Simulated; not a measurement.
The pair A = CH2O (SMILES C=O) (first 4 atoms), B = CH2O (SMILES C=O); geometry from B3LYP-D3(BJ)/def2-TZVP.
(charge 0, multiplicity 1):
```tsv
atom	x (Å)	y (Å)	z (Å)
C	0.4344	-0.1544	-0.1398
O	-0.1445	0.8975	-0.2220
H	-0.1003	-1.1209	-0.1396
H	1.5356	-0.2159	-0.0809
C	-0.0745	0.5848	2.8617
O	0.4922	-0.4218	2.5274
H	-0.2385	0.8242	3.9281
H	-0.4526	1.3086	2.1182
```

Frozen-core correlation.

Codes used: unnamed code (Gaussian orbitals). Values without a source in brackets are computed.

Total energies (hartree), monomers frozen at their geometry in the pair:

```csv
structure,HF/aug-cc-pVDZ,MP2/aug-cc-pVDZ,CCSD(T)/aug-cc-pVDZ
AB,-227.7749235,-228.4438272,-228.4964724
A in the pair's basis,-113.8855384,-114.2191492,-114.2455386
B in the pair's basis,-113.8857012,-114.2189701,-114.2453069
A,-113.8852876,-114.2181715,-114.2444711
B,-113.8853994,-114.2181042,-114.2444108
```

Problem. Work out the interaction energy without and with the counterpoise correction, and the superposition error, for each level.

Solution. 
E(AB) − E(A) − E(B), times 627.509 kcal/mol, with the monomers in their own basis and then in the pair's basis:
- HF/aug-cc-pVDZ: -2.66 uncorrected, -2.31 corrected; the monomers gain 0.35 kcal/mol from borrowed functions
- MP2/aug-cc-pVDZ: -4.74 uncorrected, -3.58 corrected; the monomers gain 1.16 kcal/mol from borrowed functions
- CCSD(T)/aug-cc-pVDZ: -4.76 uncorrected, -3.53 corrected; the monomers gain 1.23 kcal/mol from borrowed functions

The program is a quantum-chemistry and plane-wave code.
